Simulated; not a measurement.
Consider the isomerisation: `Cc1ccccc1` → `C1[C@H]2[C@@H]3[C@H]2[C@@H]2[C@H]1[C@H]32`.

Program: an electronic-structure code. Geometries: PBE0-D4/def2-TZVP. ΔE: electronic, gas phase. CCSD(T)/CBS is the MP2 limit (def2-TZVPP, def2-QZVPP) plus CCSD(T) − MP2 in def2-TZVPP, frozen cores. Functionals use def2-TZVPP.

`Cc1ccccc1`:

Z-matrix (Å, degrees):
```
C
C 1 1.499
H 1 1.092 2 111.4
H 1 1.091 2 111.4 3 120.9
H 1 1.095 2 110.9 3 -119.5
C 2 1.392 1 120.9 3 -148.5
C 2 1.392 1 120.9 3 32.6
C 6 1.387 2 121.0 1 -178.6
H 6 1.085 2 119.3 1 1.6
C 7 1.386 2 121.0 1 178.6
H 7 1.085 2 119.3 1 -1.6
C 8 1.387 6 120.2 2 -0.1
H 8 1.084 6 119.8 2 -179.9
H 10 1.084 7 119.8 2 179.9
H 12 1.084 8 120.3 6 -179.8
```

`C1[C@H]2[C@@H]3[C@H]2[C@@H]2[C@H]1[C@H]32`:

Cartesian coordinates in Å:
```
C 1.361 0.284 0.451
C 0.854 -0.244 -0.865
C -0.382 -1.081 -0.661
C -0.504 0.328 -1.178
C -1.051 0.782 0.186
C 0.042 0.431 1.162
C -0.929 -0.627 0.704
H 2.026 -0.425 0.953
H 1.882 1.239 0.341
H 1.521 -0.487 -1.683
H -0.578 -2.018 -1.161
H -0.811 0.680 -2.153
H -1.820 1.518 0.367
H -0.026 0.798 2.178
H -1.587 -1.179 1.358
```

CCSD(T)/CBS gives +68.3 kcal/mol.

**Question.** Another level gave +65.2 kcal/mol. Which?
A. PBE0/def2-TZVPP
B. BHLYP/def2-TZVPP
C. ωB97M-V/def2-TZVPP
D. B97M-V/def2-TZVPP

**Answer.** C. ωB97M-V 65.2, PBE0 62.8, B97M-V 69.5, BHLYP 77.0 kcal/mol.

Largest T1 diagnostic among the species: 0.010.

Leaving LDA and LC-ωPBE aside and taking each functional with its dispersion term where it has one, the values, not all of them listed here, spread over 24.6 kcal/mol, from ωB97X-V to BLYP-D4. LDA lies −9.5 kcal/mol from PBE without D4. In def2-TZVPP, CCSD(T) changes the Hartree–Fock value by −11.5 kcal/mol (the triples alone add +1.3 kcal/mol) and MP2 changes it by −12.6 kcal/mol. At CCSD(T), def2-SVP lies −1.6 kcal/mol from the extrapolated value and def2-TZVPP −0.3 kcal/mol.

CCSD(T)/CBS has its own doubt, a few kJ/mol and more with outer-core shells, so smaller differences from it don't rank the levels.

Wall times of runs on species here (15 atoms): CCSD(T)/def2-SVP single point (2 runs), 1.9 to 7 s each; wB97M-V/def2-TZVPP single point (2 runs), 3.7 to 5.5 s each; wB97X-V/def2-TZVPP single point (2 runs), 2.6 to 8 s each; B97M-V/def2-TZVPP single point (2 runs), 3.3 to 12 s each; CCSD(T)/def2-TZVPP single point (2 runs), 7.5 to 13 s each; PBE0-D4/def2-TZVP vibrational analysis (2 runs), 3.3 to 3.8 min each. They ran on one NVIDIA H100 GPU, with 2 threads of AMD EPYC 7R13. The hosts and some GPUs were shared, so the times are rough. The program was a development build.
